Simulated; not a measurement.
in.yaml

```yaml
crystal:
  periodic: [false, false, false]
  atoms:
    - {symbol: Si, position_ang: [-0.012328, -0.478417, 0.017287]}
    - {symbol: O, position_ang: [-0.013161, 0.390254, -1.300409]}
    - {symbol: O, position_ang: [0.034803, 0.449564, 1.270064]}
basis:
  gaussian: {orbitals: cc-pVDZ}
magnetization: {spin_polarized: true, initial_magnetization: 2}
correlation: {method: ccsdt_q, electrons: outside_noble_gas}
```

```sh
$ dft run in.yaml --threads 1 --pin off --events-out ev --progress --plain --max-ram 2393MiB
```

(1) Roughly how long does this take on 1 thread of Arm Neoverse V2, shared host, and how much host memory?

```
802 factors; integrals over basis functions are off by at most 1.2e-7 eV
mean field evaluation 1: about -11930.4826 eV, gradient 2.5e1 eV
mean field evaluation 2: about -11930.5300 eV, gradient 2.5e1 eV
mean field evaluation 4: about -11933.8966 eV, gradient 3.1e0 eV
mean field evaluation 8: about -11934.2817 eV, gradient 1.4e0 eV
mean field evaluation 16: about -11934.7319 eV, gradient 2.7e-2 eV
mean field evaluation 32: about -11933.6062 eV, gradient 2.5e0 eV
mean field evaluation 64: about -11934.6762 eV, gradient 9.4e-1 eV
mean field evaluation 96: about -11934.2151 eV, gradient 1.9e0 eV
mean field evaluation 128: about -11933.8759 eV, gradient 1.1e0 eV
mean field evaluation 160: about -11931.0913 eV, gradient 1.1e1 eV
...
mean field -11934.73192016 eV, -438.5933084139 hartree, gradient 2.9e-6 eV, S^2 2.028778; 14 other end points of the search recorded, 0 dependent functions left out
determinant -11934.73192016 eV, -438.5933084139 hartree, with singles and doubles -11946.08629830 eV, -439.0105741142 hartree
determinant -11934.03375163 eV, -438.5676511937 hartree, with singles and doubles -11945.31942316 eV, -438.9823919727 hartree
determinant -11933.99279636 eV, -438.5661461154 hartree, with singles and doubles -11945.55839643 eV, -438.9911740784 hartree
determinant -11932.82680363 eV, -438.5232966728 hartree, with singles and doubles -11943.11544782 eV, -438.9013973728 hartree
determinant -11932.44803860 eV, -438.5093773149 hartree, with singles and doubles -11944.07135315 eV, -438.9365262459 hartree
determinant -11931.30722148 eV, -438.4674530590 hartree, with singles and doubles -11943.44072201 eV, -438.9133509790 hartree
determinant -11934.73192016 eV, -438.5933084139 hartree, with singles and doubles -11946.11349358 eV, -439.0115735226 hartree
determinant -11933.99279636 eV, -438.5661461154 hartree, with singles and doubles -11945.58146648 eV, -438.9920218874 hartree
7 core orbitals not correlated: weight in the atoms' cores, before any rotation towards them, 1.000 or more for the frozen orbitals, at most 0.000 for the correlated occupied ones
reference -11934.73192016 eV, -438.5933084139 hartree; 9, 7 occupied and 30, 32 virtual orbitals, 802 factors
second order -10.04628120 eV of doubles, -0.00000000 eV of singles
...
cycle  16  -11.89556257 eV  change   -6.1e-4 eV  update   1.6e-4
cycle  17  -11.89549195 eV  change    7.1e-5 eV  update   8.3e-5
cycle  18  -11.89540992 eV  change    8.2e-5 eV  update   4.9e-5
cycle  19  -11.89535157 eV  change    5.8e-5 eV  update   2.7e-5
cycle  20  -11.89535218 eV  change   -6.1e-7 eV  update   1.7e-5
cycle  21  -11.89537972 eV  change   -2.8e-5 eV  update   1.2e-5
cycle  22  -11.89540205 eV  change   -2.2e-5 eV  update   6.7e-6
cycle  23  -11.89541418 eV  change   -1.2e-5 eV  update   4.2e-6
cycle  24  -11.89541250 eV  change    1.7e-6 eV  update   1.8e-6
cycle  25  -11.89541168 eV  change    8.2e-7 eV  update   1.1e-6
perturbative correction -0.09826024 eV, -0.0036109973 hartree
Total energy: -11946.72559208 eV, -439.0340677275 hartree
```

The T1 diagnostic is 0.090.

Results:

(1) 66 s wall and 0.7 GiB.
